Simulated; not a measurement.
Molecule: tert-butyl(trifluoro)silane, C$_{4}$H$_{9}$F$_{3}$Si, charge 0, multiplicity 1. SMILES: [Si](C(C)(C)C)(F)(F)F
Coordinates optimised at B3LYP-D3(BJ)/def2-TZVP:
```
C
C 1 1.5393
H 2 1.0915 1 111.80
H 2 1.0915 3 108.14 1 -123.51
H 2 1.0937 3 107.72 4 -116.16
C 1 1.5393 2 109.80 3 58.89
H 6 1.0915 1 111.80 2 -58.89
H 6 1.0915 7 108.14 1 123.51
H 6 1.0937 7 107.72 8 116.16
C 1 1.5393 2 109.80 3 179.70
H 10 1.0915 1 111.80 2 58.89
H 10 1.0915 11 108.14 1 -123.51
H 10 1.0937 11 107.72 12 -116.16
Si 1 1.8546 2 109.14 3 -60.71
F 14 1.5875 1 111.98 2 60.00
F 14 1.5875 15 106.85 1 122.96
F 14 1.5875 15 106.85 16 114.09
```
Charge 0, spin multiplicity 1.


Wanted: enthalpy of formation at 298 K (from the atomisation energy, B3LYP-D3(BJ)/def2-TZVP harmonic zero-point and thermal terms from the program, and the atoms' enthalpies of formation in the G2/97 table, which holds older values for B and Si; no spin-orbit terms, and no core term in the frozen-core levels), in kcal/mol. Valence correlation only, unless marked. UHF or UKS for open shells. Spin-orbit coupling is left out. No relativistic terms. The coupled-cluster limit lacks core correlation, which all-electron functionals hold. Basis-set limits of correlation are two-point, X^-3; Hartree-Fock from the larger set. [CCSD(T)-MP2]/basis is that difference in the basis named.

| level | program | enthalpy of formation at 298 K (kcal/mol) |
|---|---|---|
| HF/cc-pV(D+d)Z | unnamed code | 136.8 |
| PBE-D4/def2-TZVPD | unnamed code + dftd4 | -336.4 |
| revPBE-D4/def2-TZVPD | unnamed code + dftd4 | -296.6 |
| PBE0/def2-SVP | unnamed code | -305.2 |
| BHLYP-D4/def2-TZVPD | unnamed code + dftd4 | -265.6 |
| r2SCAN0/def2-TZVPD | unnamed code | -291.0 |
| LC-wPBE-D3(BJ)/def2-TZVPD | unnamed code + dftd3 | -319.3 |

Task: What does RI-MP2/CBS(aug-cc-pV(T+d)Z,aug-cc-pV(Q+d)Z)+[CCSD(T)-MP2]/aug-cc-pV(T+d)Z give?

Result: -320.3 kcal/mol, so LC-wPBE-D3(BJ)/def2-TZVPD differs from it by 1.0 kcal/mol.
